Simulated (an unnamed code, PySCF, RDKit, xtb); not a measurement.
**C2H4F+: a search for the lowest isomer**

Only the formula C2H4F+ is given (charge +1). Aim: find the structure of lowest free energy at 298.15 K, then its properties.

The funnel: GFN2-xTB relaxations, single points with a density functional, relaxations at PBE0-D3(BJ)/def2-SVP, harmonic vibrations, and a last energy at a higher level. All values are calculated.

3 further runs of the same task are left out: 3 set aside as unsound or not needed.

### 1 Possible bonding patterns

A program enumerates the bonding patterns with one Lewis structure each (two rings at most, one unusual centre or charged pair), with their diastereomers. O–O, O–halogen and N–halogen bonds and N–N–N chains are not drawn. That gives 2 candidates.

```
label    SMILES     spin
 c047  [CH2+]CF  singlet
 c819   C[CH+]F  singlet
```

Candidates are built by distance geometry, with a force field where one applies, in up to four conformers (letters a to d). 3 starts with atoms placed at random are added, to find patterns that the rules miss.

### 2 Search with GFN2-xTB

All 5 starts are relaxed the same way. One of them, c047a (enumerated, embedded by distance geometry and MMFF94), in full:

Input file start.xyz:

```xyz
7
c047a
C     -0.981675     0.739878     1.217250
C     -2.445983     0.747188     1.602935
F     -3.030643    -0.408586     1.256206
H     -0.370104     1.538335     1.432592
H     -0.588064    -0.223420     0.752874
H     -2.574289     0.872025     2.654555
H     -2.935306     1.591417     1.063194
```

Run with:

```console
$ xtb start.xyz --gfn 2 --opt --chrg 1
```

The log of the run (excerpt; [...] marks lines left out):

```text
* xtb version 6.7.1
[...]
          :  # basis functions                  16          :
[...]
          :  # electrons                        18          :
[...]
          :  Hamiltonian                  GFN2-xTB          :
[...]
          :  net charge                          1          :
          :  unpaired electrons                  0          :
[...]
   *** convergence criteria satisfied after 13 iterations ***
[...]
   *** GEOMETRY OPTIMIZATION CONVERGED AFTER 8 ITERATIONS ***
[...]
   *** convergence criteria satisfied after 3 iterations ***
[...]
         ::                     SUMMARY                     ::
         :::::::::::::::::::::::::::::::::::::::::::::::::::::
         :: total energy             -10.473088389115 Eh    ::
         :: gradient norm              0.000294463306 Eh/a0 ::
         :: HOMO-LUMO gap              2.486524390876 eV    ::
         ::.................................................::
         :: SCC energy               -10.577292586315 Eh    ::
         :: -> isotropic ES            0.142031816851 Eh    ::
         :: -> anisotropic ES         -0.013243872310 Eh    ::
         :: -> anisotropic XC          0.004140371314 Eh    ::
         :: -> dispersion             -0.001329045009 Eh    ::
         :: repulsion energy           0.104204197200 Eh    ::
         :: add. restraining           0.000000000000 Eh    ::
         :: total charge               1.000000000000 e     ::
         :::::::::::::::::::::::::::::::::::::::::::::::::::::
[...]
         9        2.0000           -0.7179385             -19.5361 (HOMO)
        10                         -0.6265604             -17.0496 (LUMO)
[...]
     #   Z          covCN         q      C6AA      α(0)
     1   6          2.832     0.027    27.394     8.577
     2   6          3.600     0.115    19.229     6.343
     3   9          0.786    -0.113    10.372     3.804
     4   1          0.925     0.202     1.090     1.633
     5   1          0.924     0.220     1.004     1.567
     6   1          0.918     0.274     0.791     1.391
     7   1          0.918     0.275     0.787     1.388
[...]
     #   Z sym  total        # sym  WBO       # sym  WBO       # sym  WBO
 ---------------------------------------------------------------------------
     1   6      3.721 --     2      1.444     4      0.942     5      0.932
                             3      0.150     7      0.127     6      0.126
     2   6      3.937 --     1      1.444     3      1.016     6      0.737
                             7      0.735
     3   9      1.200 --     2      1.016     1      0.150
     4   1      0.959 --     1      0.942
     5   1      0.952 --     1      0.932
     6   1      0.925 --     2      0.737     1      0.126
     7   1      0.924 --     2      0.735     1      0.127
 ---------------------------------------------------------------------------
[...]
molecular dipole:
                 x           y           z       tot (Debye)
 q only:       -3.139       2.101       2.942
   full:       -3.106       2.244       2.994      12.360
molecular quadrupole (traceless):
[...]
          | TOTAL ENERGY              -10.473088389115 Eh   |
          | GRADIENT NORM               0.000294463306 Eh/α |
          | HOMO-LUMO GAP               2.486524390876 eV   |
           -------------------------------------------------
[...]
```

### 3 Distinct minima at GFN2-xTB

5 of the 5 relaxations converged; 1 ended on a minimum already found. 4 distinct structures remain:

```csv
label,start,SMILES after,spin,energy (kcal/mol),note
c512,random and drawn,C[CH+]F,singlet,0.0,
c047a,drawn,[CH2+]CF,singlet,20.6,
c462,random,[FH].[H]1[CH][CH]1 ‡,singlet,37.3,H-bridged
c023,random,[CH2][F][CH2] ‡,singlet,106.2,
```

‡ marks the bonded skeleton alone, with all bonds drawn single: no Lewis structure was assigned that passes a check against the bond lengths.

### 4 Screening with a density functional

A choice of the minima (the low ones first, few conformers of a pattern, up to a cap) and the lowest that fell apart get a single point at r2SCAN-D4/def2-SVP on the tight-binding geometry, and one at HF/STO-3G for comparison. The lowest singlets are also tried as triplets at the same geometry (label ending in t). The first, c512:

Input file input.yaml:

```yaml
crystal:
  periodic: [false, false, false]
  atoms:
    - {symbol: C, position_ang: [0.913814, 1.224253, -0.110299]}
    - {symbol: C, position_ang: [-0.182429, 0.345276, -0.066031]}
    - {symbol: F, position_ang: [-0.995701, 0.345013, 0.902010]}
    - {symbol: H, position_ang: [0.999406, 1.886281, 0.752992]}
    - {symbol: H, position_ang: [-0.417913, -0.394045, -0.840353]}
    - {symbol: H, position_ang: [1.847618, 0.656363, -0.288272]}
    - {symbol: H, position_ang: [0.900185, 1.792880, -1.061238]}
basis:
  gaussian:
    orbitals: def2-SVP
total_charge: 1
hamiltonian:
  xc: {name: r2SCAN}
  dispersion: d4
scf:
  lower_state_search: "off"
```

Run with:

```console
$ dft run input.yaml --threads 1 --pin off --max-ram 2610MiB --events-out events.jsonl --progress --plain --runs-dir runs
```

The log of the run (excerpt; [...] marks lines left out):

```text
Warning: RAYON_NUM_THREADS=1 ignored (pool sized by the plan → 1); use --threads N
Functional definition: r2SCAN
  name "r2SCAN"
[...]
696 factors; their error is unknown
[...]
mean field -4840.26368414 eV, -177.8764095434 hartree, gradient 2.3e-6 eV, S^2 0.000000; 0 other end points of the search recorded, 0 dependent functions left out
reference -4840.26369018 eV, -177.8764097655 hartree; 12, 12 occupied and 50, 50 virtual orbitals, 696 factors
Total energy: -4840.27615591 eV, -177.8768678727 hartree
Checks for a lower state left out: stability, starts, cluster_reference, orbital_swaps, neighbouring_geometries, increment
```

Wall time 1.2 s (1 thread of Arm Neoverse V1, shared host).

Relative energies in kcal/mol, each column from its lowest structure that stays in one piece:

```
 label                SMILES     spin  GFN2-xTB  HF/STO-3G  r2SCAN-D4/def2-SVP
  c512               C[CH+]F  singlet       0.0        0.0                 0.0
 c047a              [CH2+]CF  singlet      20.6       41.1                29.7
  c462  [FH].[H]1[CH][CH]1 ‡  singlet      37.3       97.4                44.8
c047at              [CH2+]CF  triplet         –          –               111.2
 c512t               C[CH+]F  triplet         –          –               115.9
 c023t       [CH2][F][CH2] ‡  triplet         –          –               133.9
  c023       [CH2][F][CH2] ‡  singlet     106.2      179.6               149.7
```

‡ marks the bonded skeleton alone, with all bonds drawn single: no Lewis structure was assigned that passes a check against the bond lengths.

### 5 Third filter: density-functional geometries

3 candidates are relaxed at PBE0-D3(BJ)/def2-SVP (chosen among the lowest in one piece, with other spins of them). The first, c512:

Changes to input.yaml since step 4:

```diff
@@ -1 +1,4 @@
+basis:
+  gaussian:
+    orbitals: def2-SVP
 crystal:
@@ -10,10 +13,9 @@
     - {symbol: H, position_ang: [0.900185, 1.792880, -1.061238]}
-basis:
-  gaussian:
-    orbitals: def2-SVP
 total_charge: 1
 hamiltonian:
-  xc: {name: r2SCAN}
-  dispersion: d4
+  xc: {name: PBE0}
+  dispersion: d3bj
 scf:
   lower_state_search: "off"
+relax:
+  f_tol: 0.003
```

Run with:

```console
$ dft run input.yaml --threads 1 --pin off --max-ram 2610MiB --events-out events.jsonl --progress --plain --runs-dir runs
```

The log of the run (excerpt; [...] marks lines left out):

```text
Warning: RAYON_NUM_THREADS=1 ignored (pool sized by the plan → 1); use --threads N
[...]
Functional definition: PBE0
  name "PBE0"
[...]
690 factors; integrals over basis functions are off by at most 2.7e-4 eV
[...]
mean field -4837.60299384 eV, -177.7786309785 hartree, gradient 2.0e-6 eV, S^2 0.000000; 0 other end points of the search recorded, 0 dependent functions left out
[...]
reference -4837.60300922 eV, -177.7786315436 hartree; 12, 12 occupied and 50, 50 virtual orbitals, 690 factors
relax step   1: F+E_penalty+E_count = -4837.66839959 eV  Δ(F+E_penalty+E_count) = +0.000e0 eV  max|allowed force component| = 8.783e-1 eV/Å  Δτ_max = 0.0000 Å  (13 SCF iters, accepted)
[...]
relax step   6: F+E_penalty+E_count = -4837.69881888 eV  Δ(F+E_penalty+E_count) = -4.716e-5 eV  max|allowed force component| = 1.184e-2 eV/Å  Δτ_max = 0.0037 Å  (14 SCF iters, accepted)
[...]
relax step   7: F+E_penalty+E_count = -4837.69882343 eV  Δ(F+E_penalty+E_count) = -4.546e-6 eV  max|allowed force component| = 2.785e-3 eV/Å  Δτ_max = 0.0016 Å  (13 SCF iters, accepted)
Total energy: -4837.69883880 eV, -177.7821532160 hartree
Atom 0 at     0.927064     1.238943    -0.106575 Å, force     0.000546    -0.000132    -0.001087 eV/Å
Atom 1 at    -0.180577     0.346662    -0.065005 Å, force    -0.002410    -0.000024     0.002785 eV/Å
Atom 2 at    -0.981903     0.342413     0.890478 Å, force     0.002543     0.000380    -0.002182 eV/Å
Atom 3 at     1.010908     1.904953     0.761296 Å, force    -0.002387    -0.000605     0.001757 eV/Å
Atom 4 at    -0.414663    -0.393015    -0.852898 Å, force     0.001519     0.002003     0.000900 eV/Å
Atom 5 at     1.840768     0.621998    -0.267637 Å, force    -0.000787     0.000167    -0.001783 eV/Å
Atom 6 at     0.863382     1.794067    -1.070851 Å, force     0.000976    -0.001787    -0.000391 eV/Å
Dipole moment:     0.339145    -0.038962    -0.465450 e Å
Checks for a lower state left out: stability, starts, cluster_reference, orbital_swaps, neighbouring_geometries, increment
```

Wall time 8.1 s (1 thread of Arm Neoverse V1, shared host).

Energy change by step (eV): 0.0000, -0.0251, -0.0247, -0.0300, -0.0304, -0.0304, -0.0304.

After the run. Bond lengths: C1–C2 1.423 Å, C2–F3 1.247 Å, C1–H4 1.097 Å, C2–H5 1.106 Å, C1–H6 1.114 Å, C1–H7 1.114 Å. Angles: C1–C2–F3 121.6°, C1–C2–H5 124.3°, F3–C2–H5 114.1°, C2–C1–H4 114.6°, C2–C1–H6 107.2°, C2–C1–H7 107.0°, H4–C1–H6 112.8°, H4–C1–H7 112.7°, H6–C1–H7 101.4°.

### 6 The relaxed candidates

```
 label     spin  r2SCAN-D4/def2-SVP (kcal/mol)  PBE0-D3(BJ)/def2-SVP, relaxed (kcal/mol)   time                  note
 c047a  singlet                           29.7                                       0.0   38 s  same minimum as c512
  c512  singlet                            0.0                                       0.0  8.1 s                      
c047at  triplet                          111.2                                      92.3   41 s
```

c047a: Bond lengths: C1–C2 1.423 Å, C2–F3 1.247 Å, C1–H4 1.114 Å, C1–H5 1.097 Å, C2–H6 1.106 Å, C1–H7 1.114 Å. Angles: C1–C2–F3 121.6°, C1–C2–H6 124.3°, F3–C2–H6 114.1°, C2–C1–H4 107.1°, C2–C1–H5 114.6°, C2–C1–H7 107.1°, H4–C1–H5 112.8°, H4–C1–H7 101.4°, H5–C1–H7 112.8°.

c512: Bond lengths: C1–C2 1.423 Å, C2–F3 1.247 Å, C1–H4 1.097 Å, C2–H5 1.106 Å, C1–H6 1.114 Å, C1–H7 1.114 Å. Angles: C1–C2–F3 121.6°, C1–C2–H5 124.3°, F3–C2–H5 114.1°, C2–C1–H4 114.6°, C2–C1–H6 107.2°, C2–C1–H7 107.0°, H4–C1–H6 112.8°, H4–C1–H7 112.7°, H6–C1–H7 101.4°.

c047at: Bond lengths: C1–C2 1.432 Å, C2–F3 1.303 Å, C1–H4 1.104 Å, C1–H5 1.104 Å, C2–H6 1.175 Å, C2–H7 1.175 Å. Angles: C1–C2–F3 120.6°, C1–C2–H6 117.6°, C1–C2–H7 117.6°, F3–C2–H6 107.7°, F3–C2–H7 107.7°, C2–C1–H4 121.5°, C2–C1–H5 121.4°, H6–C2–H7 77.6°, H4–C1–H5 117.0°.

### 7 Harmonic analysis of the finalists

The lowest few in one piece go on as finalists. Harmonic vibrations at PBE0-D3(BJ)/def2-SVP test each finalist and give the zero-point energy and the thermal terms. The first, c512:

Input file input.yaml:

```yaml
crystal:
  periodic: [false, false, false]
  atoms:
    - symbol: C
      position_ang: [0.927064, 1.238943, -0.106575]
    - symbol: C
      position_ang: [-0.180577, 0.346662, -0.065005]
    - symbol: F
      position_ang: [-0.981903, 0.342413, 0.890478]
    - symbol: H
      position_ang: [1.010908, 1.904953, 0.761296]
    - symbol: H
      position_ang: [-0.414663, -0.393015, -0.852898]
    - symbol: H
      position_ang: [1.840768, 0.621998, -0.267637]
    - symbol: H
      position_ang: [0.863382, 1.794067, -1.070851]
basis:
  gaussian:
    orbitals: def2-SVP
total_charge: 1
hamiltonian:
  xc: {name: PBE0}
  dispersion: d3bj
scf:
  lower_state_search: "off"
phonons: {}
```

Run with:

```console
$ dft run input.yaml --threads 1 --pin off --max-ram 2610MiB --events-out events.jsonl --progress --plain --runs-dir runs
```

The log of the run (excerpt; [...] marks lines left out):

```text
Warning: RAYON_NUM_THREADS=1 ignored (pool sized by the plan → 1); use --threads N
[... 2 set-up lines as earlier in the session ...]
[...]
691 factors; integrals over basis functions are off by at most 2.9e-4 eV
[...]
mean field -4837.63336533 eV, -177.7797471101 hartree, gradient 5.5e-6 eV, S^2 0.000000; 0 other end points of the search recorded, 0 dependent functions left out
[...]
reference -4837.63338068 eV, -177.7797476743 hartree; 12, 12 occupied and 50, 50 virtual orbitals, 691 factors
[...]
691 factors; integrals over basis functions are off by at most 2.9e-4 eV
[...]
mean field -4837.63321071 eV, -177.7797414281 hartree, gradient 1.8e-6 eV, S^2 0.000000; 0 other end points of the search recorded, 0 dependent functions left out
[...]
reference -4837.63322607 eV, -177.7797419924 hartree; 12, 12 occupied and 50, 50 virtual orbitals, 691 factors
[...]
691 factors; integrals over basis functions are off by at most 2.9e-4 eV
[...]
Total energy: -4837.69883941 eV, -177.7821532383 hartree
Atom 0 at     0.927064     1.238943    -0.106575 Å, force     0.000537    -0.000166    -0.001124 eV/Å
Atom 1 at    -0.180577     0.346662    -0.065005 Å, force    -0.002383    -0.000020     0.002773 eV/Å
Atom 2 at    -0.981903     0.342413     0.890478 Å, force     0.002543     0.000389    -0.002176 eV/Å
Atom 3 at     1.010908     1.904953     0.761296 Å, force    -0.002391    -0.000605     0.001769 eV/Å
Atom 4 at    -0.414663    -0.393015    -0.852898 Å, force     0.001521     0.002010     0.000908 eV/Å
Atom 5 at     1.840768     0.621998    -0.267637 Å, force    -0.000803     0.000181    -0.001775 eV/Å
Atom 6 at     0.863382     1.794067    -1.070851 Å, force     0.000977    -0.001790    -0.000375 eV/Å
Dipole moment:     0.339144    -0.038962    -0.465450 e Å
Vibrations: 73.14 496.03 702.18 907.09 1123.57 1182.53 1272.96 1356.03 1376.25 1396.88 1634.87 2981.86 3026.12 3163.91 3214.43 cm⁻¹, zero-point energy 1.482098 eV
Checks for a lower state left out: stability, starts, cluster_reference, orbital_swaps, neighbouring_geometries, increment
```

Wall time 41 s (1 thread of Arm Neoverse V1, shared host).

### 8 Zero-point energy and free-energy terms

At 298.15 K and 1 atm, ideal gas, rigid rotor and harmonic oscillator:

| label | SMILES | spin | point group | lowest mode (cm⁻¹) | zero-point (kcal/mol) | G − E (kcal/mol) |
| --- | --- | --- | --- | --- | --- | --- |
| c512 | C[CH+]F | singlet | Cs | 73 | 34.2 | 18.1 |
| c047at | [CH2+]CF | triplet | Cs | 386 | 29.5 | 13.2 |

### 9 Energies at the top level

Single points at CCSD(T)/def2-TZVPP on the refined geometries decide the order.

c512, CCSD(T)/def2-TZVPP:

Changes to input.yaml since step 7:

```diff
@@ -19,9 +19,6 @@
   gaussian:
-    orbitals: def2-SVP
+    orbitals: def2-TZVPP
 total_charge: 1
-hamiltonian:
-  xc: {name: PBE0}
-  dispersion: d3bj
-scf:
-  lower_state_search: "off"
-phonons: {}
+correlation:
+  method: ccsd_t
+  frozen_orbitals: {C: 1, H: 0, F: 1}
```

Run with:

```console
$ dft run input.yaml --threads 1 --pin off --max-ram 2610MiB --events-out events.jsonl --progress --plain --runs-dir runs
```

The log of the run (excerpt; [...] marks lines left out):

```text
Warning: RAYON_NUM_THREADS=1 ignored (pool sized by the plan → 1); use --threads N
Functional definition: HF
  name "HF"
[...]
896 factors; integrals over basis functions are off by at most 1.1e-3 eV
[...]
mean field -4823.29147053 eV, -177.2526921975 hartree, gradient 2.3e-6 eV, S^2 0.000000; 0 other end points of the search recorded, 0 dependent functions left out
3 core orbitals not correlated: weight in the atoms' cores, before any rotation towards them, 1.000 or more for the frozen orbitals, at most 0.000 for the correlated occupied ones
reference -4823.29147053 eV, -177.2526921975 hartree; 9, 9 occupied and 137, 137 virtual orbitals, 896 factors
second order -15.15798308 eV of doubles, -0.00000000 eV of singles
cycle   1  -15.36406200 eV  change   -2.1e-1 eV  update   9.3e-2
[...]
cycle   9  -15.82183711 eV  change   -1.7e-5 eV  update   1.6e-5
perturbative correction -0.55788146 eV, -0.0205017656 hartree
Total energy: -4839.67118910 eV, -177.8546357524 hartree
```

Run time: 25 s. Hardware: 1 thread of Arm Neoverse V1, shared host; peak memory 0.99 GiB.

### 10 c047at at CCSD(T)/def2-TZVPP

Input file input.yaml:

```yaml
crystal:
  periodic: [false, false, false]
  atoms:
    - {symbol: C, position_ang: [-0.970147, 0.685304, 1.202962]}
    - {symbol: C, position_ang: [-2.354421, 0.638602, 1.565266]}
    - {symbol: F, position_ang: [-2.912959, -0.488528, 1.903433]}
    - {symbol: H, position_ang: [-0.179861, 0.819749, 1.962495]}
    - {symbol: H, position_ang: [-0.640899, 0.507432, 0.164046]}
    - {symbol: H, position_ang: [-2.754197, 1.469035, 2.293707]}
    - {symbol: H, position_ang: [-3.113581, 1.225243, 0.887697]}
basis:
  gaussian:
    orbitals: def2-TZVPP
total_charge: 1
magnetization:
  spin_polarized: true
  initial_magnetization: 2
correlation:
  method: ccsd_t
  frozen_orbitals: {C: 1, H: 0, F: 1}
scf:
  omitted_lower_state_checks: [cluster_reference]
```

Run with:

```console
$ dft run input.yaml --threads 1 --pin off --max-ram 2610MiB --events-out events.jsonl --progress --plain --runs-dir runs
```

The log of the run (excerpt; [...] marks lines left out):

```text
Warning: RAYON_NUM_THREADS=1 ignored (pool sized by the plan → 1); use --threads N
[... 2 set-up lines as earlier in the session ...]
[...]
900 factors; integrals over basis functions are off by at most 9.2e-4 eV
[...]
mean field -4819.15846882 eV, -177.1008071863 hartree, gradient 3.3e-6 eV, S^2 2.020291; 0 other end points of the search recorded, 0 dependent functions left out
3 core orbitals not correlated: weight in the atoms' cores, before any rotation towards them, 1.000 or more for the frozen orbitals, at most 0.000 for the correlated occupied ones
reference -4819.15846882 eV, -177.1008071863 hartree; 10, 8 occupied and 136, 138 virtual orbitals, 900 factors
second order -14.76522606 eV of doubles, -0.00000000 eV of singles
cycle   1  -15.00424589 eV  change   -2.4e-1 eV  update   9.8e-2
[...]
cycle  13  -15.51317486 eV  change   -4.8e-6 eV  update   6.1e-6
perturbative correction -0.56152997 eV, -0.0206358458 hartree
Total energy: -4835.23317365 eV, -177.6915416931 hartree
Checks for a lower state left out: cluster_reference
```

Wall time 2 min (1 thread of Arm Neoverse V1, shared host); peak memory 2.3 GiB.

### 11 Putting it together

Energies in kcal/mol from c512; G adds the thermal terms to the CCSD(T)/def2-TZVPP energy. The columns left of the relaxed level are at the tight-binding geometries.

| label | SMILES | spin | r2SCAN-D4/def2-SVP | PBE0-D3(BJ)/def2-SVP | HF/def2-TZVPP | MP2/def2-TZVPP | CCSD(T)/def2-TZVPP | G | share at equilibrium | T1 |
| --- | --- | --- | --- | --- | --- | --- | --- | --- | --- | --- |
| c512 | C[CH+]F | singlet | 0.0 | 0.0 | 0.0 | 0.0 | 0.0 | 0.0 | 100.0 % | 0.017 |
| c047at | [CH2+]CF | triplet | 111.2 | 92.3 | 95.3 | 104.4 | 102.3 | 97.4 | < 0.1 % | 0.023 |

Lowest found: c512, `C[CH+]F`, a singlet of point group Cs. Bond lengths: C1–C2 1.423 Å, C2–F3 1.247 Å, C1–H4 1.097 Å, C2–H5 1.106 Å, C1–H6 1.114 Å, C1–H7 1.114 Å. Angles: C1–C2–F3 121.6°, C1–C2–H5 124.3°, F3–C2–H5 114.1°, C2–C1–H4 114.6°, C2–C1–H6 107.2°, C2–C1–H7 107.0°, H4–C1–H6 112.8°, H4–C1–H7 112.7°, H6–C1–H7 101.4°.

```xyz
7

C     0.9271    1.2389   -0.1066
C    -0.1806    0.3467   -0.0650
F    -0.9819    0.3424    0.8905
H     1.0109    1.9050    0.7613
H    -0.4147   -0.3930   -0.8529
H     1.8408    0.6220   -0.2676
H     0.8634    1.7941   -1.0709
```

(Continued in part 2 of 2.)
